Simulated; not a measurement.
Input file for the program: R-CCSD(T)/aug-cc-pV(D+d)Z on SiH4 (SMILES [SiH4]) with ghost functions, monomers drawn apart or pushed together. Files ending in .json are basis or fitting sets from the Basis Set Exchange.

Input:
```yaml
crystal:
  periodic: [false, false, false]
  atoms:
    - {symbol: Si, position_ang: [0.00902395, 0.10444415, 3.03702783]}
    - {symbol: H, position_ang: [0.82492019, 1.21396967, 2.50016149]}
    - {symbol: H, position_ang: [-1.37198231, 0.19550666, 2.51204524]}
    - {symbol: H, position_ang: [-0.02618256, 0.18206252, 4.51579729]}
    - {symbol: H, position_ang: [0.59864494, -1.19246728, 2.63367258]}
basis:
  gaussian:
    orbitals: aug-cc-pV_D+d_Z.json
    ghost_atoms:
      - {symbol: Cl, position_ang: [-0.06853986, -0.33803311, -0.32481316]}
      - {symbol: H, position_ang: [-0.67544480, -1.32229006, 0.22906320]}
magnetization: {spin_polarized: false}
correlation: {method: ccsd_t, electrons: outside_noble_gas}
scf: {lower_state_search: off}
```

Program output:

```
Functional definition: HF
[...]
these checks for a lower state are left out or cut short: stability, starts, cluster_reference, orbital_swaps, neighbouring_geometries, increment
integrals: 0.15 GiB planned
948 factors; integrals over basis functions are off by at most 9.0e-4 eV
mean field: 0.19 GiB planned
mean field evaluation 1: about -7924.6925 eV, gradient 9.7e0 eV
mean field evaluation 2: about -7924.6918 eV, gradient 9.7e0 eV
mean field evaluation 4: about -7925.3299 eV, gradient 3.2e-1 eV
mean field evaluation 8: about -7925.3307 eV, gradient 1.1e-5 eV
mean field -7925.33072474 eV, -291.2505321521 hartree, gradient 8.2e-7 eV, S^2 0.000000; 0 other end points of the search recorded, 0 dependent functions left out
5 core orbitals not correlated
reference -7925.33072474 eV, -291.2505321521 hartree; 4, 4 occupied and 100, 100 virtual orbitals, 948 factors
second order -3.31341602 eV of doubles, -0.00000000 eV of singles
coupled cluster: 0.44 GiB planned
cycle   1  -3.95404555 eV  change   -6.4e-1 eV  update   5.6e-2
cycle   2  -4.17882757 eV  change   -2.2e-1 eV  update   1.9e-2
cycle   3  -4.18278947 eV  change   -4.0e-3 eV  update   4.2e-3
cycle   4  -4.18165401 eV  change    1.1e-3 eV  update   1.4e-3
cycle   5  -4.18145175 eV  change    2.0e-4 eV  update   4.1e-4
cycle   6  -4.18140957 eV  change    4.2e-5 eV  update   9.3e-5
cycle   7  -4.18141075 eV  change   -1.2e-6 eV  update   2.7e-5
cycle   8  -4.18141622 eV  change   -5.5e-6 eV  update   7.1e-6
perturbative correction -0.07924843 eV, -0.0029123260 hartree
Total energy: -7929.59138939 eV, -291.4071086900 hartree
Checks for a lower state left out: stability, starts, cluster_reference, orbital_swaps, neighbouring_geometries, increment
```

Self-consistency was reached.

Cost: around 3 core-seconds (rough).
